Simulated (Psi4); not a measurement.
# AlH2ClO (SMILES [OH][AlH][Cl]) at PBE0/aug-cc-pVDZ

Aim: the vertical ionisation energy of AlH2ClO at PBE0/aug-cc-pVDZ, from 2 runs. 

The calculation is run with Psi4 1.11.

### Step 1. Starting point

AlH2ClO has 5 atoms, charge 0, and is taken as a singlet. As SMILES, `[OH][AlH][Cl]`. Geometry: relaxed at PBE0-D4/def2-TZVP. This is one conformer, not always the lowest.

Bond lengths: O1–Al2 1.684 Å, Al2–Cl3 2.096 Å, O1–H4 0.956 Å, Al2–H5 1.563 Å. Angles: O1–Al2–Cl3 119.8°, O1–Al2–H5 119.3°, Cl3–Al2–H5 120.9°, Al2–O1–H4 124.3°.

### Step 2. The energy at PBE0/aug-cc-pVDZ

File alclh2o.inp:

```
memory 1600 MB

molecule {
  0 1
  O     -1.110100     0.370900    -0.514400
  Al     0.431000     0.184900     0.137500
  Cl     1.114900    -1.725400     0.662800
  H     -1.719500    -0.349100    -0.669500
  H      1.333500     1.445000     0.342200
  symmetry c1
  no_reorient
  no_com
}

set puream true
set e_convergence 1e-09
set d_convergence 1e-08
set scf_type pk
set dft_radial_points 99
set dft_spherical_points 590

energy("pbe0/aug-cc-pVDZ")
```

Launch:

```bash
psi4 -n 1 alclh2o.inp alclh2o.out
```

alclh2o.out:

```text
[...]
  Running in c1 symmetry.
[...]
  Nuclear repulsion =  129.301590769676494
[...]
  Multiplicity = 1
[...]
  Nalpha       = 20
  Nbeta        = 20
[...]
    Number of basis functions: 95
[...]
   @RKS iter   1:  -778.60097863478620   -3.60638e-01   8.16626e-03 ADIIS/DIIS
[...]
   @RKS iter  11:  -778.84260339836499   -2.50111e-12   5.77166e-09 DIIS
[...]
    Orbital Energies [Eh]
    ---------------------
    Doubly Occupied:
       1A   -101.709589     2A    -56.216281     3A    -19.226806
       4A     -9.527052     5A     -7.257852     6A     -7.254225
       7A     -7.253504     8A     -4.228933     9A     -2.762075
      10A     -2.758471    11A     -2.755154    12A     -1.022366
      13A     -0.838869    14A     -0.539389    15A     -0.437188
      16A     -0.380933    17A     -0.364229    18A     -0.356382
      19A     -0.345352    20A     -0.336432
[...]
  @RKS Final Energy:  -778.84260339836499
   => Energetics <=
    Nuclear Repulsion Energy =            129.3015907696764941
    One-Electron Energy =               -1335.1789196176382575
    Two-Electron Energy =                 469.3346766123196403
    DFT Exchange-Correlation Energy =     -42.2999511627229339
    Empirical Dispersion Energy =           0.0000000000000000
    VV10 Nonlocal Energy =                  0.0000000000000000
    Total Energy =                       -778.8426033983649859
[...]
 Multipole Moments:
 ------------------------------------------------------------------------------------
     Multipole            Electronic (a.u.)      Nuclear  (a.u.)        Total (a.u.)
 ------------------------------------------------------------------------------------
 L = 1.  Multiply by 2.5417464519 to convert [e a0] to [Debye]
 Dipole X            :        -29.1427098           28.8929676           -0.2497422
 Dipole Y            :         43.2143920          -43.2085879            0.0058041
 Dipole Z            :        -16.3776778           16.2754552           -0.1022225
 Magnitude           :                                                    0.2699154
[...]
```

Run time: 14 s. Hardware: 1 thread of Intel Xeon 6975P-C (Granite Rapids), shared host; peak memory 0.82 GiB.

### Step 3. The doublet cation: energy and gradient at UPBE0/aug-cc-pVDZ

File input.in:

```
memory 1600 MB

molecule {
  1 2
  O
  Al 1 1.683615
  Cl 2 2.095926 1 119.76313
  H 1 0.955942 2 124.27312 3 0.01449
  H 2 1.563413 1 119.34401 4 -179.99691
  symmetry c1
  no_reorient
  no_com
}

set globals {
  reference uks
  puream true
  e_convergence 1e-09
  d_convergence 1e-08
  scf_type pk
  dft_radial_points 99
  dft_spherical_points 590
  maxiter 200
}

result, w = gradient('pbe0/aug-cc-pVDZ', return_wfn=True)
```

Launch:

```bash
psi4 input.in input.out -n 1
```

input.out:

```text
[...]
  Running in c1 symmetry.
[...]
  Nuclear repulsion =  129.301580354118926
[...]
  Multiplicity = 2
[...]
  Nalpha       = 20
  Nbeta        = 19
[...]
    Number of basis functions: 95
[...]
   @UKS iter   1:  -778.16613866082560    7.42020e-02   8.03238e-03 DIIS/ADIIS
[...]
   @UKS iter  16:  -778.42096180521571   -2.91038e-11   9.09767e-09 DIIS
[...]
   @S^2 Observed:                7.599332834E-01
[...]
    Orbital Energies [Eh]
    ---------------------
    Alpha Occupied:
       1A   -102.012830     2A    -56.472252     3A    -19.476573
       4A     -9.827411     5A     -7.564730     6A     -7.554804
       7A     -7.550600     8A     -4.483023     9A     -3.015165
      10A     -3.012808    11A     -3.010425    12A     -1.266931
      13A     -1.130110    14A     -0.775966    15A     -0.698638
      16A     -0.657637    17A     -0.620749    18A     -0.617799
      19A     -0.615129    20A     -0.588247
    Alpha Virtual:
      21A     -0.243635    22A     -0.229519    23A     -0.173439
      24A     -0.135720    25A     -0.111544    26A     -0.096512
[...]
  @UKS Final Energy:  -778.42096180521571
   => Energetics <=
    Nuclear Repulsion Energy =            129.3015803541189257
    One-Electron Energy =               -1324.5949735559379405
    Two-Electron Energy =                 458.9145907044580781
    DFT Exchange-Correlation Energy =     -42.0421593078547673
    Empirical Dispersion Energy =           0.0000000000000000
    VV10 Nonlocal Energy =                  0.0000000000000000
    Total Energy =                       -778.4209618052157111
[...]
 Multipole Moments:
 ------------------------------------------------------------------------------------
     Multipole            Electronic (a.u.)      Nuclear  (a.u.)        Total (a.u.)
 ------------------------------------------------------------------------------------
 L = 1.  Multiply by 2.5417464519 to convert [e a0] to [Debye]
 Dipole X            :         -0.0003117            0.0000669           -0.0002448
 Dipole Y            :         -1.9348365            2.2317054            0.2968689
 Dipole Z            :          2.3437370           -2.3289946            0.0147424
 Magnitude           :                                                    0.2972348
[...]
  -Total Gradient:
     Atom            X                  Y                   Z
    ------   -----------------  -----------------  -----------------
       1        0.000002026986     0.000213059333     0.010694202578
       2       -0.000001298474    -0.013981701454     0.001086459710
       3        0.000000561971     0.015181883171    -0.009655231858
       4        0.000000544036     0.007167756800     0.010098466140
       5       -0.000001802358    -0.008603127369    -0.012251916852
[...]
```

Wall time 34 s (1 thread of Intel Xeon 6975P-C (Granite Rapids), shared host); peak memory 0.83 GiB.

### Step 4. Summary of results

At PBE0/aug-cc-pVDZ:

```
                                          quantity          value
                     singlet AlH2ClO: total energy  -778.84260 Eh
                    singlet AlH2ClO: dipole moment         0.69 D
                      singlet AlH2ClO: HOMO energy       -9.15 eV
                      singlet AlH2ClO: LUMO energy       -0.92 eV
                    singlet AlH2ClO: HOMO–LUMO gap        8.23 eV
                      doublet cation: total energy  -778.42096 Eh
doublet cation: HOMO energy (highest over α and β)      -15.68 eV
 doublet cation: LUMO energy (lowest over α and β)      -13.76 eV
                              doublet cation: ⟨S²⟩          0.760
          doublet cation: largest force on an atom     0.925 eV/Å
vertical ionisation energy (to the doublet cation)      11.473 eV
```

What this shows: Removing an electron at fixed nuclei costs 11.47 eV (265 kcal/mol). The negative HOMO energy of the first species, 9.15 eV, lies 2.32 eV below that difference.
